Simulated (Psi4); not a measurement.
# One shape, several levels: CHO2 (SMILES [O]C=O)

Wanted: a comparison of 3 runs (UB3LYP/6-31G*, ULDA0/cc-pVTZ, ULCCD/pcseg-1) of CHO2. 

The calculation is run with Psi4 1.11.

1 further run of the same task is left out (set aside as unsound or not needed).

## (1) Starting point

CHO2 has 4 atoms, charge 0, and is taken as a doublet. SMILES: `[O]C=O`. The shape is that of a PBE0-D4/def2-TZVP optimisation.

Bond lengths: O1–C2 1.215 Å, C2–O3 1.215 Å, C2–H4 1.171 Å. Angles: O1–C2–O3 145.7°, O1–C2–H4 107.1°, O3–C2–H4 107.1°.

## (2) The energy at UB3LYP/6-31G(d) (Cartesian functions) (run 1)

Input file input.in:

```
memory 1600 mb

molecule geom {
  0 2
  O     -1.139100     0.040200     0.481900
  C     -0.004500    -0.097700     0.071000
  O      1.014500    -0.755200     0.138000
  H      0.184800     0.752600    -0.711300
  symmetry c1
}

set globals {
  reference uks
  puream false
  e_convergence 1e-09
  d_convergence 1e-08
  scf_type pk
  dft_radial_points 99
  dft_spherical_points 590
  maxiter 200
}

energy("b3lyp/6-31G*")
```

Command:

```sh
$ psi4 input.in input.out -n 1
```

input.out:

```text
[...]
  Running in c1 symmetry.
[...]
  Nuclear repulsion =   63.539037247941266
[...]
  Multiplicity = 2
[...]
  Nalpha       = 12
  Nbeta        = 11
[...]
    Number of basis functions: 47
[...]
   @UKS iter   1:  -188.95216249845691   -2.22393e-01   1.20709e-02 ADIIS/DIIS
[...]
   @UKS iter  12:  -189.07690557409313   -9.37916e-13   8.65518e-09 DIIS
[...]
   @S^2 Observed:                7.556099891E-01
[...]
  @UKS Final Energy:  -189.07690557409313
   => Energetics <=
    Nuclear Repulsion Energy =             63.5390372479412662
    One-Electron Energy =                -383.9859543217589817
    Two-Electron Energy =                 149.8796290376625393
    DFT Exchange-Correlation Energy =     -18.5096175379379702
    Empirical Dispersion Energy =           0.0000000000000000
    VV10 Nonlocal Energy =                  0.0000000000000000
    Total Energy =                       -189.0769055740931321
[...]
 Multipole Moments:
 ------------------------------------------------------------------------------------
     Multipole            Electronic (a.u.)      Nuclear  (a.u.)        Total (a.u.)
 ------------------------------------------------------------------------------------
 L = 1.  Multiply by 2.5417464519 to convert [e a0] to [Debye]
 Dipole X            :         -0.1169010            0.2118088            0.0949078
 Dipole Y            :         -0.5257929            0.9515203            0.4257275
 Dipole Z            :          0.4836863           -0.8753769           -0.3916906
 Magnitude           :                                                    0.5862362
[...]
```

Wall time 11 s (1 thread of Intel Xeon Platinum 8375C at 2.90GHz (Ice Lake), shared host); peak memory 0.51 GiB.

## (3) A single-point energy at ULDA0/cc-pVTZ (density fitting) (run 2)

Input file cho2.xyz:

```xyz
4
CHO2
O     -1.139100     0.040200     0.481900
C     -0.004500    -0.097700     0.071000
O      1.014500    -0.755200     0.138000
H      0.184800     0.752600    -0.711300
```

Input file cho2.py:

```python
import psi4

psi4.set_memory('1600 MB')
psi4.set_num_threads(1)
psi4.core.set_output_file('run.log', False)

with open('cho2.xyz') as f:
    atoms = ''.join(f.readlines()[2:])
geom = psi4.geometry('0 2\n' + atoms + '')

psi4.set_options({
    'reference': 'uks',
    'scf_type': 'disk_df',
    'e_convergence': 0.0001,
    'print': 2,
    'df_scf_guess': False,
})

e_tot = psi4.energy("lda0/cc-pVTZ", molecule=geom)
print('E =', round(e_tot, 9))
```

Command:

```sh
$ python cho2.py
```

run.log:

```text
[...]
  Running in c1 symmetry.
[...]
  Nuclear repulsion =   63.539037247941266
[...]
  Multiplicity = 2
[...]
  Nalpha       = 12
  Nbeta        = 11
[...]
   @DF-UKS iter   1:  -187.72735804759412   -2.95179e-01   5.33068e-03 ADIIS/DIIS
[...]
   @DF-UKS iter   9:  -187.83772306303354   -9.98906e-08   6.95209e-07 DIIS
[...]
   @S^2 Observed:                7.558526643E-01
[...]
  @DF-UKS Final Energy:  -187.83772306303354
   => Energetics <=
    Nuclear Repulsion Energy =             63.5390372479412662
    One-Electron Energy =                -383.8701924406528860
    Two-Electron Energy =                 148.5537577311267796
    DFT Exchange-Correlation Energy =     -16.0603256014487208
    Empirical Dispersion Energy =           0.0000000000000000
    VV10 Nonlocal Energy =                  0.0000000000000000
    Total Energy =                       -187.8377230630335362
[...]
 Multipole Moments:
 ------------------------------------------------------------------------------------
     Multipole            Electronic (a.u.)      Nuclear  (a.u.)        Total (a.u.)
 ------------------------------------------------------------------------------------
 L = 1.  Multiply by 2.5417464519 to convert [e a0] to [Debye]
 Dipole X            :         -0.1091903            0.2118088            0.1026185
 Dipole Y            :         -0.4911840            0.9515203            0.4603363
 Dipole Z            :          0.4518424           -0.8753769           -0.4235345
 Magnitude           :                                                    0.6338939
[...]
```

On the terminal:

```text
E = -187.837723063
```

Wall time 6.3 s (1 thread of Intel Xeon Platinum 8375C at 2.90GHz (Ice Lake), shared host); peak memory 0.3 GiB.

## (4) A single-point energy at ULCCD/pcseg-1 (density fitting, density fitting for correlation) (run 3)

Input file cho2.sdf:

```

     RDKit          3D

  4  3  0  0  0  0  0  0  0  0999 V2000
   -1.1391    0.0402    0.4819 O   0  0  0  0  0  1  0  0  0  0  0  0
   -0.0045   -0.0977    0.0710 C   0  0  0  0  0  3  0  0  0  0  0  0
    1.0145   -0.7552    0.1380 O   0  0  0  0  0  1  0  0  0  0  0  0
    0.1848    0.7526   -0.7113 H   0  0  0  0  0  0  0  0  0  0  0  0
  2  1  1  0
  3  2  1  0
  4  2  1  0
M  RAD  3   1   2   2   2   3   2
M  END
$$$$
```

Input file calc.py:

```python
import psi4
from rdkit import Chem

psi4.set_memory('1600 MB')
psi4.set_num_threads(1)
psi4.core.set_output_file('cho2.out', False)

rd = Chem.SDMolSupplier('cho2.sdf', removeHs=False, sanitize=False)[0]
xyz = rd.GetConformer().GetPositions()
atoms = '\n'.join(f'{a.GetSymbol()} {x:.4f} {y:.4f} {z:.4f}' for a, (x, y, z) in zip(rd.GetAtoms(), xyz))
molecule = psi4.geometry('0 2\n' + atoms + '')

psi4.set_options({
    'basis': 'pcseg-1',
    'reference': 'uhf',
    'freeze_core': True,
    'cc_type': 'df',
    'soscf': True,
    'diis': False,
    'maxiter': 60,
})

e_tot = psi4.energy("lccd", molecule=molecule)
print(f'lccd energy: {e_tot:.10f} Eh')
```

Command:

```sh
$ python calc.py
```

cho2.out:

```text
[...]
  Running in c1 symmetry.
[...]
  Nuclear repulsion =   63.539037247941266
[...]
  Multiplicity = 2
[...]
  Nalpha       = 12
  Nbeta        = 11
[...]
    Number of basis functions: 47
[...]
   @DF-UHF iter   1:  -187.93158255810363   -6.65313e-01   1.01360e-02 ADIIS
[...]
   @DF-UHF iter  20:  -188.04882674759915   -4.26326e-13   4.08740e-09 SOSCF, nmicro=conv
[...]
   @S^2 Observed:                7.701656011E-01
[...]
  @DF-UHF Final Energy:  -188.04882674759915
   => Energetics <=
    Nuclear Repulsion Energy =             63.5390372479412662
    One-Electron Energy =                -383.2763361510246796
    Two-Electron Energy =                 131.6884721554842486
    Total Energy =                       -188.0488267475991506
  UHF NO Occupations:
  HONO-2 :   10  A 1.9985244
  HONO-1 :   11  A 1.9933127
[...]
 Multipole Moments:
 ------------------------------------------------------------------------------------
     Multipole            Electronic (a.u.)      Nuclear  (a.u.)        Total (a.u.)
 ------------------------------------------------------------------------------------
 L = 1.  Multiply by 2.5417464519 to convert [e a0] to [Debye]
 Dipole X            :          0.5907680            0.2118088            0.8025769
 Dipole Y            :         -0.8227015            0.9515203            0.1288189
 Dipole Z            :          0.3997392           -0.8753769           -0.4756377
 Magnitude           :                                                    0.9417829
[...]
	DF-SCS-MP2 Total Energy (a.u.)     :  -188.49253703542843
	DF-SOS-MP2 Total Energy (a.u.)     :  -188.48380650539787
	DF-SCS(N)-MP2 Total Energy (a.u.)  :  -188.27159264778950
[...]
	DF-MP2 Total Energy (a.u.)         :  -188.50999809548952
[...]
```

The script printed:

```text
lccd energy: -188.5279423940 Eh
```

It took 6.9 s on 1 thread of Intel Xeon Platinum 8375C at 2.90GHz (Ice Lake), shared host; peak memory 0.23 GiB.

## (5) The series

```csv
run,level,integrals,integral approximation,energy (Eh),dipole moment (D),HOMO energy (eV),LUMO energy (eV),wall time
1,UB3LYP/6-31G* (Cartesian functions),pk,none,-189.076906,1.49,-8.59,-5.48,11 s
2,ULDA0/cc-pVTZ (density fitting),disk_df,program's default,-187.837723,1.61,-8.99,-5.36,6.3 s
3,"ULCCD/pcseg-1 (density fitting, density fitting for correlation)",df,program's default,-188.527942,–,-12.69,-0.18,6.9 s
```

## (6) Summary of results

```
                                                         quantity          value
                                              run 3: total energy  -188.52794 Eh
run 3: HOMO energy (Hartree–Fock orbitals) (highest over α and β)      -12.69 eV
 run 3: LUMO energy (Hartree–Fock orbitals) (lowest over α and β)       -0.18 eV
               run 3: correlation energy (3 core orbitals frozen)     -479.1 mEh
                         run 3: ⟨S²⟩ of the reference determinant          0.770
```

**Reading.** Totals of different functionals can't be ranked against each other. All runs together took 25 s, the longest 11 s.
